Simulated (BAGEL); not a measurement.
# B3LYP/6-31G(d) (density fitting with qzvpp-jkfit, spherical functions) run of MgHCl (SMILES [MgH][Cl])

What is the energy change on altering one bond length of MgHCl at B3LYP/6-31G* (density fitting with qzvpp-jkfit, spherical functions)? 

Program for the calculation: BAGEL 1.2.2.

7 further runs of the same task are left out: 1 that didn't finish, 6 set aside as unsound or not needed. Runs told in other sessions of the task aren't counted.

## (1) The structure to begin with

The species is MgHCl (3 atoms), meant as a singlet with charge 0. As SMILES, `[MgH][Cl]`. Geometry: relaxed at PBE0-D4/def2-TZVP.

Bond lengths: Mg1–Cl2 2.187 Å, Mg1–H3 1.686 Å. Angles: Cl2–Mg1–H3 179.9°.

## (2) A single-point energy at B3LYP/6-31G(d) (density fitting with qzvpp-jkfit, spherical functions)

calc.json

```json
{ "bagel" : [

{
  "title" : "molecule",
  "basis" : "6-31gs.json",
  "df_basis" : "qzvpp-jkfit",
  "angstrom" : true,
  "geometry" : [
    { "atom" : "Mg", "xyz" : [      -0.150000,      -0.002000,      -0.082600 ] },
    { "atom" : "Cl", "xyz" : [       1.766500,      -0.265500,       0.937500 ] },
    { "atom" : "H", "xyz" : [      -1.627500,       0.202700,      -0.868200 ] }
  ]
},

{
  "title" : "ks",
  "xc_func" : "b3lyp"
},

{
  "title" : "print",
  "file" : "orbitals.molden",
  "orbitals" : true
}

]}
```

The basis set 6-31G* is read from a file made from the Basis Set Exchange's data (not shown).

On the command line:

```sh
$ BAGEL_NUM_THREADS=1 BAGEL calc.json > calc.out
```

Log:

```text
* using 1 threads per process

  ===============================================================
  ===============================================================

  *** Geometry ***

  { "atom" : "Mg", "xyz" : [     -0.283459,     -0.003779,     -0.156091 ] },
  { "atom" : "Cl", "xyz" : [      3.338201,     -0.501722,      1.771618 ] },
  { "atom" : "H", "xyz" : [     -3.075529,      0.383047,     -1.640660 ] },

  Number of auxiliary basis functions:      258

  Since a DF basis is specified, we compute 2- and 3-index integrals:
    o Being stored without compression. Storage requirement is 0.003 GB

  Number of basis functions:       38
  Number of electrons      :       30

    * METHOD: MOLECULE                             0.04

  *** Kohn-Sham DFT ***

    * Removing 3394 points whose weight is below 1.00e-10
    * Grid points: 41324

  === Nuclear Repulsion ===
    55.4502018295

       - DIIS with orbital gradients will be used.

  === KS iteration (b3lyp / 6-31gs.json) ===
      0       -652.16267188          0.08316808           0.06
      1       -644.64642587          0.10485717           0.04
      2       -602.66958897          0.16767931           0.06
      3       -658.67422602          0.05886854           0.04
      4       -660.76558943          0.02842723           0.06
      5       -660.91645957          0.00906609           0.04
      6       -660.91023609          0.01012934           0.06
      7       -660.93333716          0.00384203           0.06
      8       -660.93700015          0.00042452           0.06
      9       -660.93703574          0.00008009           0.06
     10       -660.93703695          0.00001892           0.05
     11       -660.93703704          0.00000120           0.06
     12       -660.93703704          0.00000019           0.06
     13       -660.93703704          0.00000001           0.07
     14       -660.93703704          0.00000000           0.06
    * SCF iteration converged.

    * Permanent dipole moment:
           (    0.551245,    -0.074436,     0.294138) a.u.

    * METHOD: KS                                   0.94

    * METHOD: PRINT                                0.00

  ===============================================================
```

Wall time 1.1 s (1 thread of Intel Xeon 6975P-C (Granite Rapids), shared host).

## (3) The distorted shape at the same level

job.json

```json
{ "bagel": [

{
  "title": "molecule",
  "basis": "6-31gs.json",
  "df_basis": "qzvpp-jkfit",
  "angstrom": true,
  "geometry": [
    { "atom": "Mg", "xyz": [      -1.108238,       0.129748,      -0.592644 ] },
    { "atom": "Cl", "xyz": [       1.766500,      -0.265500,       0.937500 ] },
    { "atom": "H", "xyz": [      -2.585738,       0.334448,      -1.378244 ] }
  ]
},

{ "title": "ks", "xc_func": "b3lyp" },

{ "title": "print", "file": "orbitals.molden", "orbitals": true }

]}
```

The basis set 6-31G* is read from a file made from the Basis Set Exchange's data (not shown).

On the command line:

```sh
$ BAGEL_NUM_THREADS=1 BAGEL job.json > job.out
```

Log:

```text
* using 1 threads per process

  ===============================================================
  ===============================================================

  *** Geometry ***

  { "atom" : "Mg", "xyz" : [     -2.094266,      0.245188,     -1.119935 ] },
  { "atom" : "Cl", "xyz" : [      3.338201,     -0.501722,      1.771618 ] },
  { "atom" : "H", "xyz" : [     -4.886337,      0.632015,     -2.604504 ] },

  Number of auxiliary basis functions:      258

  Since a DF basis is specified, we compute 2- and 3-index integrals:
    o Being stored without compression. Storage requirement is 0.003 GB

  Number of basis functions:       38
  Number of electrons      :       30

    * METHOD: MOLECULE                             0.04

  *** Kohn-Sham DFT ***

    * Removing 2831 points whose weight is below 1.00e-10
    * Grid points: 41887

  === Nuclear Repulsion ===
    38.4853504340

       - DIIS with orbital gradients will be used.

  === KS iteration (b3lyp / 6-31gs.json) ===
      0       -651.93405548          0.06418816           0.06
      1       -643.56452170          0.09459763           0.05
      2       -563.23611953          0.09882850           0.05
      3       -645.51516366          0.06242783           0.05
      4       -660.41524685          0.03688587           0.05
      5       -660.37705649          0.02985617           0.05
      6       -656.75651916          0.10627712           0.06
      7       -656.71196811          0.11113117           0.05
      8       -660.68040863          0.01925987           0.05
      9       -660.61622743          0.03320341           0.05
     10       -660.85725599          0.00245585           0.05
     11       -660.85836459          0.00110546           0.06
     12       -660.85859203          0.00008495           0.05
     13       -660.85859475          0.00001988           0.05
     14       -660.85859482          0.00000407           0.05
     15       -660.85859482          0.00000062           0.05
     16       -660.85859482          0.00000007           0.05
     17       -660.85859482          0.00000005           0.05
     18       -660.85859482          0.00000001           0.05
    * SCF iteration converged.

    * Permanent dipole moment:
           (    2.148474,    -0.294207,     1.144210) a.u.

    * METHOD: KS                                   1.05

    * METHOD: PRINT                                0.00

  ===============================================================
```

Run time: 1.2 s. Hardware: 1 thread of Intel Xeon 6975P-C (Granite Rapids), shared host.

## (4) Outcome

Level: B3LYP/6-31G* (density fitting with qzvpp-jkfit, spherical functions).

| quantity | value |
| --- | --- |
| first shape: total energy | -660.93704 Eh |
| first shape: dipole moment | 1.60 D |
| first shape: HOMO energy | -8.10 eV |
| first shape: LUMO energy | -1.17 eV |
| first shape: HOMO–LUMO gap | 6.93 eV |
| distorted shape: total energy | -660.85859 Eh |
| distorted shape: dipole moment | 6.23 D |
| distorted shape: HOMO energy | -6.51 eV |
| distorted shape: LUMO energy | -3.30 eV |
| distorted shape: HOMO–LUMO gap | 3.22 eV |
| energy change with the Mg1–Cl2 bond stretched from 2.187 to 3.280 Å | 2.135 eV |

What this shows: With the Mg1–Cl2 bond stretched from 2.187 to 3.280 Å the energy rises by 2.13 eV (206 kJ/mol). The first shape isn't relaxed at this level, so the change isn't measured from a minimum.
